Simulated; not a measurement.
## Reading a saddle point

A first-order saddle point of SiNH5S, closed shell, PBE0-D4/def2-TZVP, with one imaginary mode of 510i cm⁻¹:

```csv
atom,x (Å),y (Å),z (Å)
Si1,-0.3529,0.2442,0.7631
S2,1.3334,0.5315,-1.0760
N3,-1.2029,-0.7833,-0.1559
H4,0.2376,-0.3697,-1.2300
H5,0.6180,-0.3045,1.7397
H6,-0.6818,1.6556,1.1181
H7,2.1513,-0.4283,-0.6119
H8,-2.1028,-0.5455,-0.5472
```

Program: an electronic-structure code. Basis: def2-TZVPP and def2-QZVPP. Cores are frozen in the correlated methods. Extrapolation: Hartree–Fock as exp(−7.88 √X), correlation as X^−2.97.

Which contacts change along the imaginary mode, and what lies on either side? (Judge from chemistry; the calculation decides.)

Computed: The step is SiNH₅S ([NH2][SiH2][SH]) → SiNH₃ ([NH][SiH2]) + H₂S, with the molecules in contact on both sides. Shortening one way: S2–H4; lengthening the same way: Si1–S2, N3–H4.
```csv
pair,one side (Å),saddle (Å),other side (Å)
S2–H4,3.81,1.43,1.34
Si1–S2,2.15,2.51,2.77
N3–H4,1.01,1.84,3.05
```

Which side is lower, and how far does the saddle lie above each? (An estimate is asked for; the value comes from the calculation.)

By the calculation: The side with Si1–S2, N3–H4 short is lower by 268.1 kJ/mol; the saddle lies 290.2 kJ/mol above it and 22.1 kJ/mol above the other (CCSD(T) at an estimated basis limit (MP2 extrapolated from triple and quadruple zeta, plus CCSD(T) − MP2 in triple zeta); electronic energies).

No T1 diagnostic of these runs exceeds 0.016. The end structure is not quite a true minimum (one mode of 63i cm⁻¹).

Labels in which every atom is bracketed show which atoms are joined, not bond orders.

For scale, one of the runs: CCSD(T)/def2-TZVPP, 185 basis functions, launched by `dft run in.yaml --threads 2 --pin off --events-out ev --progress --plain --max-ram 4352MiB`. Time: 29 s of wall clock on 2 CPU threads of an Intel Xeon Platinum 8259CL; the host was shared. Peak host memory: 1.8 GiB.
